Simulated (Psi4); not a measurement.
# C2HF2 (SMILES [CH]=C(F)F) at U-mPWPW-D3(BJ)+ATM/cc-pVTZ (DKH3, density fitting)

What is the electrostatic solvation energy at fixed shape (ddPCM, tetrahydrofuran) of C2HF2 at U-mPWPW-D3(BJ)+ATM/cc-pVTZ (DKH3, density fitting)? 

The calculation is run with Psi4 1.11.

3 further runs of the same task are left out: 3 set aside as unsound or not needed.

## Step 1: The molecule

C2HF2 has 5 atoms, charge 0, and is taken as a doublet. SMILES: `[CH]=C(F)F`. Geometry: relaxed at PBE0-D4/def2-TZVP.

Bond lengths: C1–C2 1.301 Å, C2–F3 1.313 Å, C2–F4 1.320 Å, C1–H5 1.072 Å. Angles: C1–C2–F3 125.0°, C1–C2–F4 125.4°, F3–C2–F4 109.6°, C2–C1–H5 140.6°.

## Step 2: The energy at U-mPWPW-D3(BJ)+ATM/cc-pVTZ (DKH3, density fitting)

run_ase.py reads:

```python
import numpy as np
from ase.calculators.psi4 import Psi4
from ase import Atoms

mol = Atoms(['C', 'C', 'F', 'F', 'H'], positions=[
    [-0.028200, 0.912700, -0.014900],
    [0.163600, -0.366100, 0.124600],
    [1.043800, -0.911700, 0.932500],
    [-0.492600, -1.313200, -0.520300],
    [-0.636600, 1.604500, -0.563400],
])
calc = Psi4(atoms=mol, method='mpwpw-d3bjatm', basis='cc-pVTZ', memory='1600MB', num_threads=1, charge=0, multiplicity=2, label='calc', reference='uks')
calc.psi4.set_options({'scf_type': 'mem_df', 'relativistic': 'dkh', 'dkh_order': 3})
mol.calc = calc

print(f'energy: {mol.get_potential_energy():.6f} eV')
```

Launch:

```
$ python run_ase.py
```

calc.dat:

```text
[...]
  Running in c1 symmetry.
[...]
  Nuclear repulsion =  109.976039922827638
[...]
  Multiplicity = 2
[...]
  Nalpha       = 16
  Nbeta        = 15
[...]
    Number of basis functions: 134
[...]
   @DF-UKS iter   1:  -276.41317696456753   -6.40703e-02   5.17162e-03 DIIS/ADIIS
[...]
   @DF-UKS iter  11:  -276.64346551337940   -3.07799e-08   1.85775e-07 DIIS
[...]
   @S^2 Observed:                7.574282811E-01
[...]
    Orbital Energies [Eh]
    ---------------------
    Alpha Occupied:
       1A    -24.344475     2A    -24.343410     3A    -10.074177
       4A     -9.946278     5A     -1.203699     6A     -1.144080
       7A     -0.725723     8A     -0.587183     9A     -0.535577
      10A     -0.485879    11A     -0.474557    12A     -0.400807
      13A     -0.396097    14A     -0.379404    15A     -0.251842
      16A     -0.249114
    Alpha Virtual:
      17A     -0.020692    18A      0.037960    19A      0.087972
      20A      0.136261    21A      0.176888    22A      0.247344
      23A      0.254657    24A      0.270776    25A      0.329921
[...]
  @DF-UKS Final Energy:  -276.64346551337940
   => Energetics <=
    Nuclear Repulsion Energy =            109.9760399228276384
    One-Electron Energy =                -599.5410204511157417
    Two-Electron Energy =                 245.0201891528672888
    DFT Exchange-Correlation Energy =     -32.0951522894576868
    Empirical Dispersion Energy =          -0.0035218485009133
    VV10 Nonlocal Energy =                  0.0000000000000000
    Total Energy =                       -276.6434655133793967
[...]
 Multipole Moments:
 ------------------------------------------------------------------------------------
     Multipole            Electronic (a.u.)      Nuclear  (a.u.)        Total (a.u.)
 ------------------------------------------------------------------------------------
 L = 1.  Multiply by 2.5417464519 to convert [e a0] to [Debye]
 Dipole X            :          0.7438250           -0.9441848           -0.2003598
 Dipole Y            :         -2.8021796            3.0893831            0.2872034
 Dipole Z            :          0.6089864           -0.7877571           -0.1787707
 Magnitude           :                                                    0.3931779
[...]
```

Standard output:

```text
energy: -7527.852131 eV
```

Run time: 14 s. Hardware: 1 thread of Intel Xeon Platinum 8259CL at 2.50GHz (Skylake/Cascade Lake), shared host; peak memory 0.63 GiB.

## Step 3: The energy at U-mPWPW-D3(BJ)+ATM/cc-pVTZ (DKH3, density fitting, ddPCM tetrahydrofuran)

c2hf2.py reads:

```python
import psi4

psi4.set_memory('1600 MB')
psi4.set_num_threads(1)
psi4.core.set_output_file('output.dat', False)

molecule = psi4.geometry("""
0 2
C     -0.028200     0.912700    -0.014900
C      0.163600    -0.366100     0.124600
F      1.043800    -0.911700     0.932500
F     -0.492600    -1.313200    -0.520300
H     -0.636600     1.604500    -0.563400
units angstrom
symmetry c1
""")

psi4.set_options({
    'basis': 'cc-pVTZ',
    'reference': 'uks',
    'scf_type': 'mem_df',
    'relativistic': 'dkh',
    'dkh_order': 3,
    'ddx': True,
    'ddx_model': 'pcm',
    'ddx_solvent': 'tetrahydrofuran',
    'ddx_radii_set': 'uff',
})

e, wfn = psi4.energy('MPWPW-D3BJATM', molecule=molecule, return_wfn=True)
print(f'MPWPW-D3BJATM energy: {e:.10f} Eh')
```

Launch:

```
$ python c2hf2.py
```

output.dat:

```text
[...]
  Running in c1 symmetry.
[...]
  Nuclear repulsion =  109.976039922827638
[...]
  Multiplicity = 2
[...]
  Nalpha       = 16
  Nbeta        = 15
[...]
    Number of basis functions: 134
[...]
   @DF-UKS iter   1:  -276.41897927181486   -6.98859e-02   5.10658e-03 ADIIS/DIIS
[...]
   @DF-UKS iter  10:  -276.64452881273428   -2.32432e-07   9.12891e-07 DIIS
[...]
   @S^2 Observed:                7.573872742E-01
[...]
    Orbital Energies [Eh]
    ---------------------
    Alpha Occupied:
       1A    -24.344773     2A    -24.344391     3A    -10.073481
       4A     -9.944299     5A     -1.204388     6A     -1.144859
       7A     -0.724842     8A     -0.587540     9A     -0.536408
      10A     -0.483000    11A     -0.475024    12A     -0.400942
      13A     -0.397013    14A     -0.380523    15A     -0.250633
      16A     -0.248454
    Alpha Virtual:
      17A     -0.019708    18A      0.048368    19A      0.089220
      20A      0.138770    21A      0.180087    22A      0.246327
      23A      0.254973    24A      0.270528    25A      0.331896
[...]
  @DF-UKS Final Energy:  -276.64452881273428
   => Energetics <=
    Nuclear Repulsion Energy =            109.9760399228276384
    One-Electron Energy =                -599.5738442646137401
    Two-Electron Energy =                 245.0544352639169290
    DFT Exchange-Correlation Energy =     -32.0964822642069549
    Empirical Dispersion Energy =          -0.0035218485009133
    VV10 Nonlocal Energy =                  0.0000000000000000
    DD Solvation Energy =                 -0.0011556221572017
    Total Energy =                       -276.6445288127342792
[...]
 Multipole Moments:
 ------------------------------------------------------------------------------------
     Multipole            Electronic (a.u.)      Nuclear  (a.u.)        Total (a.u.)
 ------------------------------------------------------------------------------------
 L = 1.  Multiply by 2.5417464519 to convert [e a0] to [Debye]
 Dipole X            :          0.7128165           -0.9441848           -0.2313682
 Dipole Y            :         -2.7568610            3.0893831            0.3325220
 Dipole Z            :          0.5813632           -0.7877571           -0.2063940
 Magnitude           :                                                    0.4546434
[...]
```

Standard output:

```text
MPWPW-D3BJATM energy: -276.6445288127 Eh
```

Wall time 26 s (1 thread of Intel Xeon Platinum 8259CL at 2.50GHz (Skylake/Cascade Lake), shared host); peak memory 0.64 GiB.

## Step 4: Outcome

Level: U-mPWPW-D3(BJ)+ATM/cc-pVTZ (DKH3, density fitting).

```
                                                  quantity          value
                                   gas phase: total energy  -276.64347 Eh
                                  gas phase: dipole moment         1.00 D
             gas phase: HOMO energy (highest over α and β)       -6.45 eV
              gas phase: LUMO energy (lowest over α and β)       -4.23 eV
                              gas phase: dispersion energy   -9.25 kJ/mol
                                           gas phase: ⟨S²⟩          0.757
                      ddPCM, tetrahydrofuran: total energy  -276.64453 Eh
                     ddPCM, tetrahydrofuran: dipole moment         1.16 D
ddPCM, tetrahydrofuran: HOMO energy (highest over α and β)       -6.43 eV
 ddPCM, tetrahydrofuran: LUMO energy (lowest over α and β)       -4.20 eV
                 ddPCM, tetrahydrofuran: dispersion energy   -9.25 kJ/mol
        ddPCM, tetrahydrofuran: solvent term in the energy    -3.0 kJ/mol
                              ddPCM, tetrahydrofuran: ⟨S²⟩          0.757
          energy change from gas to solvent at fixed shape      -0.029 eV
```

**Reading.** The solvent model (ddPCM, tetrahydrofuran) lowers the energy by 0.03 eV (−2.8 kJ/mol) at the same shape. It holds the electrostatic part alone, without cavity or dispersion terms.
